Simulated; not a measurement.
**Relative energies of C6H10 isomers**

5 of its isomers, all singlets with charge 0: A = `C#CC(C)(C)C`; B = 1-hexyne `C#CCCCC`; C = bicyclopropyl `C1CC1C1CC1`; D = `CC1CC=CC1`; E = 1,5-hexadiene `C=CCCC=C`.

Shapes, held fixed at every level: PBE0-D4/def2-TZVP. Flexible molecules stand in one conformer, not always the lowest. Programs: an electronic-structure code.

Electronic energies in kJ/mol, without zero-point or thermal terms.

```
               level                    kind  B − A  C − A   D − A  E − A
    SPW92/def2-TZVPP                     LDA   +7.8  -39.2  -149.1  -36.8
  PBE0-D4/def2-TZVPP           global hybrid   +5.7  -23.3  -135.7  -38.8
  wB97X-V/def2-TZVPP  range-separated hybrid   +8.1  -13.6  -125.1  -31.4
    CCSD(T)/def2-SVP   coupled cluster or CI  +13.0  +12.8  -115.0  -27.5
       CCSD/def2-SVP   coupled cluster or CI  +10.6   +8.6  -116.4  -28.3
     CCSD/def2-TZVPP   coupled cluster or CI  +10.2  +17.5  -110.7  -28.0
CCSD(T)/CBS estimate   coupled cluster or CI  +11.3  +22.6  -109.2  -27.6
```

The highest level, CCSD(T)/CBS estimate, puts D lowest of these. All levels agree on that. The B − A difference spans +5.7 to +13.0 kJ/mol over the levels. The CBS estimate extrapolates MP2 from def2-TZVPP and def2-QZVPP and adds CCSD(T) − MP2 in the triple-zeta set, cores frozen.

Run times: 30 of the runs behind this (inputs of 16 atoms) needed 1.5 s to 2.8 min of wall time each (median 4.8 s), on one NVIDIA H100 GPU, with 2 threads of AMD EPYC 7R13. The hosts and some GPUs were shared, and the program was a development build.
